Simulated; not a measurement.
The input, for the program:

```yaml
crystal:
  periodic: [false, false, false]
  atoms:
    - {symbol: Al, position_ang: [0.000000, 0.000000, 0.000000]}
    - {symbol: P, position_ang: [0.000000, 0.000000, 2.380600]}
basis:
  gaussian: {orbitals: cc-pVDZ}
total_charge: 1
magnetization: {spin_polarized: false, initial_magnetization: 1}
correlation: {method: fic_mrcisd_q_relaxed, electrons: outside_noble_gas, active_space: {window: {electrons: 7, orbitals: 4}, states: [{multiplicity: 2, weights: [1, 1, 1, 1]}]}}
```

```sh
$ dft run in.yaml --threads 1 --pin off --events-out ev --progress --plain --max-ram 2393MiB
```

The program prints:

```
657 factors; integrals over basis functions are off by at most 1.1e-7 eV
mean field evaluation 1: about -15842.1939 eV, gradient 2.0e1 eV
mean field evaluation 2: about -15842.2822 eV, gradient 2.0e1 eV
mean field evaluation 4: about -15844.6630 eV, gradient 5.6e0 eV
mean field evaluation 8: about -15844.9911 eV, gradient 4.4e-1 eV
mean field evaluation 16: about -15845.0077 eV, gradient 7.6e-4 eV
mean field evaluation 32: about -15844.8085 eV, gradient 1.7e-6 eV
mean field evaluation 64: about -15844.8085 eV, gradient 3.0e-3 eV
mean field evaluation 96: about -15844.9409 eV, gradient 2.2e0 eV
mean field evaluation 128: about -15844.9797 eV, gradient 1.5e0 eV
mean field evaluation 160: about -15844.2559 eV, gradient 9.4e0 eV
...
mean field -15845.00767259 eV, -582.2932918356 hartree, gradient 1.7e-6 eV, S^2 0.750000; 15 other end points of the search recorded, 0 dependent functions left out
reference -15845.00767259 eV, -582.2932918356 hartree; 14, 13 occupied and 22, 23 virtual orbitals, 657 factors
state -15844.82645549 eV, -582.2866322301 hartree
state -15844.75623938 eV, -582.2840518357 hartree
state -15840.45045566 eV, -582.1258172025 hartree
state -15833.58994367 eV, -581.8736980371 hartree
...
state -15844.82645549 eV, -582.2866322301 hartree; corrected -15849.80240395 eV, -582.4694949633 hartree
...
state -15844.75623938 eV, -582.2840518357 hartree; corrected -15849.34501610 eV, -582.4526862700 hartree
...
state -15840.45045566 eV, -582.1258172025 hartree; corrected -15847.26961296 eV, -582.3764166112 hartree
...
contracted CI cycle 291: correlation 6.55696288 eV, 0.2409639415 hartree, residual 1.66e1 eV
contracted CI cycle 292: correlation -5.24841094 eV, -0.1928755446 hartree, residual 4.39e0 eV
contracted CI cycle 293: correlation 6.55696288 eV, 0.2409639415 hartree, residual 1.66e1 eV
contracted CI cycle 294: correlation -5.24841094 eV, -0.1928755446 hartree, residual 4.39e0 eV
contracted CI cycle 295: correlation 6.55696288 eV, 0.2409639415 hartree, residual 1.66e1 eV
contracted CI cycle 296: correlation -5.24841094 eV, -0.1928755446 hartree, residual 4.39e0 eV
contracted CI cycle 297: correlation 6.55696288 eV, 0.2409639415 hartree, residual 1.66e1 eV
contracted CI cycle 298: correlation -5.24841094 eV, -0.1928755446 hartree, residual 4.39e0 eV
contracted CI cycle 299: correlation 6.55696288 eV, 0.2409639415 hartree, residual 1.66e1 eV
contracted CI cycle 300: correlation -5.24841094 eV, -0.1928755446 hartree, residual 4.39e0 eV
state -15833.58994367 eV, -581.8736980371 hartree; corrected -15843.54009997 eV, -582.2393595366 hartree
WARN: the results are in doubt because the states' residual is 4.4e0 eV, above 1.3e-3 eV
Total energy: -15847.48928325 eV, -582.3844893452 hartree
In doubt: the states' residual is 4.4e0 eV, above 1.3e-3 eV
```

The run gave no result to rely on (not converged).

Ran on 1 thread of Arm Neoverse V1, shared host: 5 s wall, 0.15 GiB peak host memory.
